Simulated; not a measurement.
Gas-phase electronic energies from the program, PBE0-D4/def2-TZVP geometries. CCSD(T)/CBS adds triple-zeta CCSD(T) − MP2 to the extrapolated MP2 energy (def2 sets, frozen cores). This one scheme is used for every species. DFT in def2-TZVPP. HSE06 is defined as in plane-wave codes. Each species was taken in one conformer, which may not be the lowest.

Reaction (substitution at a C–C bond): `CC(C)C(C)C(C)C` + `SS` → `CSS` + `CCC(C)C(C)C`

`CC(C)C(C)C(C)C`:

Cartesian coordinates in Å:
```
C -1.192 -1.834 0.170
C -0.089 -1.196 -0.669
C -0.314 -1.534 -2.138
C 0.070 0.330 -0.481
C -1.265 1.044 -0.308
C 1.110 0.699 0.593
C 1.393 2.196 0.609
C 0.783 0.212 1.998
H -1.154 -2.922 0.074
H -2.180 -1.513 -0.170
H -1.114 -1.592 1.231
H 0.864 -1.653 -0.370
H -0.424 -2.612 -2.284
H -1.226 -1.059 -2.513
H 0.519 -1.193 -2.758
H 0.501 0.701 -1.421
H -1.735 0.816 0.651
H -1.968 0.754 -1.092
H -1.145 2.127 -0.370
H 2.038 0.198 0.285
H 1.596 2.576 -0.396
H 2.262 2.418 1.233
H 0.549 2.760 1.016
H 0.740 -0.877 2.056
H 1.552 0.545 2.701
H -0.172 0.609 2.352
```

`SS`:

```xyz
4

S    -0.279    1.008   -0.415
S    -0.249   -0.483    0.985
H     1.028    1.003   -0.743
H    -0.500   -1.528    0.173
```

`CSS`:

Cartesian coordinates in Å:
```
C -0.692 -0.539 0.415
S -0.499 0.802 -0.774
S 1.469 0.683 -1.284
H -0.125 -0.342 1.324
H -0.388 -1.489 -0.023
H -1.757 -0.576 0.656
H 1.992 1.461 -0.314
```

`CCC(C)C(C)C`:

Cartesian coordinates in Å:
```
C 2.210 1.196 0.801
C 1.159 0.116 0.597
C -0.061 0.581 -0.197
C -0.878 1.602 0.585
C -0.942 -0.580 -0.693
C -0.255 -1.396 -1.780
C -1.434 -1.491 0.424
H 3.082 0.803 1.329
H 1.826 2.035 1.386
H 2.555 1.593 -0.159
H 1.626 -0.731 0.084
H 0.833 -0.262 1.573
H 0.314 1.085 -1.100
H -1.234 1.187 1.532
H -1.753 1.924 0.013
H -0.293 2.493 0.819
H -1.825 -0.113 -1.150
H 0.091 -0.758 -2.598
H -0.941 -2.137 -2.201
H 0.610 -1.941 -1.392
H -1.948 -0.936 1.212
H -0.606 -2.038 0.884
H -2.135 -2.232 0.033
```

Task: Is it downhill or uphill in electronic energy at CCSD(T)/CBS, and by how much? (Best estimate.)

Result: Computed: Downhill: ΔE = -8.3 kJ/mol.

Task: What do these levels give: PBE-D4, BLYP-D4, HSE06-D4, BHLYP-D4, r2SCAN, SCS-MP2/def2-TZVPP? (Best estimate.)

Result: the program gave: PBE-D4 -16.0, BLYP-D4 -15.8, HSE06-D4 -13.8, BHLYP-D4 -12.1, r2SCAN -15.8, SCS-MP2/def2-TZVPP -8.3 kJ/mol.

Largest T1 diagnostic among the species: 0.011.

The D4 term adds +7.0 kJ/mol with B3LYP and +4.4 kJ/mol with PBE0; it sums over pairs of atoms, weighted by their polarisabilities, and B3LYP, whose exchange is more repulsive, gets the larger term. From PBE to PBE0 (25 % exact exchange), in def2-TZVPP and without D4, ΔE moves by +3.2 kJ/mol.

B3LYP here is the variant with VWN-RPA as its local correlation; programs differ in this.

Wall times of runs on species here (4 to 26 atoms): BLYP-D4/def2-TZVPP single point (4 runs), 0.55 to 4.9 s each on 2 to 6 threads, plus one NVIDIA H100 GPU for 2 of the runs; BHLYP-D4/def2-TZVPP single point (4 runs), 0.7 to 3.3 s each on 2 to 6 threads, plus one NVIDIA H100 GPU for 2 of the runs; PBE0-D4/def2-TZVPP single point (4 runs), 0.65 to 12 s each on 2 to 6 threads, plus one NVIDIA H100 GPU for 2 of the runs; HSE06-D4/def2-TZVPP single point (3 runs), 2.1 to 3.5 s each on 2 to 6 threads, plus one NVIDIA H100 GPU for 2 of the runs; CCSD(T)/def2-TZVPP single point (4 runs), 2.1 to 23 s each on 2 to 6 threads, plus one NVIDIA H100 GPU for 2 of the runs; PBE0-D4/def2-TZVP vibrational analysis (2 runs), 11 to 57 s each on 2 threads. The processor was Arm Neoverse V2 (where recorded). Some hosts and some GPUs were shared with other jobs. The program was a development build.
